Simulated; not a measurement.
Basis-set extrapolation for C$_{4}$H$_{6}$F$_{2}$, SMILES `F[C@@H]1CC[C@@H]1F` (PBE0-D4/def2-TZVP geometry, frozen core). Multiplicity 1, RHF reference.

|  | def2-TZVPP | def2-QZVPP |
| --- | --- | --- |
| HF | -353.950286 | -353.965720 |
| MP2 correlation | -1.162268 | -1.253124 |
| CCSD(T) correlation | -1.240601 | not run |

Energies in hartree. Use E(X) = E(∞) + A·exp(−7.88·√X) for Hartree–Fock and E(X) = E(∞) + B·X^(−2.97) for correlation, with X = 3 and 4, and add CCSD(T) minus MP2 of the smaller set to the MP2 limit.

**Question.** What is the CCSD(T) energy at the basis-set limit?

**Answer.** HF limit: -353.965720 + (-0.015434) × 0.13774 = -353.96785. MP2 limit: -1.253124 + (-0.090856) × 0.74074 = -1.32042. Higher-order term: -1.240601 − (-1.162268) = -0.07833. Total: -355.36660 hartree, 4.78 eV below CCSD(T)/def2-TZVPP.

Wall times of runs on this molecule (12 atoms): PBE0-D4/def2-TZVPP single point, 1.4 s; CCSD(T)/def2-TZVPP single point, 1.7 min. They ran on 4 threads of AMD EPYC 9R45. The hosts were shared, and the program was a development build.
